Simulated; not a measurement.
Job for the program: R-r2SCAN/def2-TZVPPD on NH3 (SMILES N). Files ending in .json are basis or fitting sets from the Basis Set Exchange.

Input:
```yaml
crystal:
  periodic: [false, false, false]
  atoms:
    - {symbol: N, position_ang: [0.02239654, -0.12360419, 0.07607623]}
    - {symbol: H, position_ang: [-0.34487830, -0.95889678, -0.36566199]}
    - {symbol: H, position_ang: [-0.35936962, 0.67723099, -0.41445862]}
    - {symbol: H, position_ang: [1.02652710, -0.11891398, -0.06257785]}
basis:
  gaussian:
    orbitals: def2-TZVPPD.json
hamiltonian:
  xc: {name: r2SCAN}
scf: {lower_state_search: off}
```

Task: What total energy does the run end on?

Result: -56.5498 hartree.
